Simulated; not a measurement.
Input file:

```yaml
crystal:
  periodic: [false, false, false]
  atoms:
    - {symbol: Ge, position_ang: [0.009806, 0.202438, 0.942821]}
    - {symbol: Si, position_ang: [-0.104787, 0.777489, -1.547135]}
    - {symbol: P, position_ang: [0.035461, -1.230007, -0.744318]}
    - {symbol: H, position_ang: [1.123418, 1.544418, -1.964550]}
basis:
  gaussian: {orbitals: STO-3G}
magnetization: {spin_polarized: false, initial_magnetization: 2}
correlation: {active_space: {ras: {orbitals: [6, 2, 5], electrons: 14, max_holes: 2, max_particles: 2}, fixed_orbitals: true}}
output: {forces: true}
```

```sh
$ dft run in.yaml --threads 1 --pin off --events-out ev --progress --plain --max-ram 2393MiB
```

The program prints:

```
380 factors; integrals over basis functions are off by at most 2.4e-5 eV
mean field evaluation 1: about -72781.8630 eV, gradient 9.0e0 eV
mean field evaluation 2: about -72781.8866 eV, gradient 9.0e0 eV
mean field evaluation 4: about -72782.4303 eV, gradient 2.1e0 eV
mean field evaluation 8: about -72782.5203 eV, gradient 2.2e-1 eV
mean field evaluation 16: about -72782.3646 eV, gradient 7.8e-1 eV
mean field evaluation 32: about -72781.8393 eV, gradient 5.3e0 eV
mean field -72782.52892709 eV, -2674.7086043007 hartree, gradient 8.5e-6 eV, S^2 2.000000; 7 other end points of the search recorded, 0 dependent functions left out
reference -72782.52892709 eV, -2674.7086043007 hartree; 32, 30 occupied and 5, 7 virtual orbitals, 380 factors
state -72785.61496869 eV, -2674.8220142374 hartree
the calculation of the forces begins
Error: a frozen or cut orbital at -14.660873 eV and a correlated one at -14.624950 eV lie too close for the energy to have a derivative
```

The run gave no result to rely on (stopped by an error).

Ran on 1 thread of Arm Neoverse V2, shared host: 1.5 s wall, 0.23 GiB peak host memory.
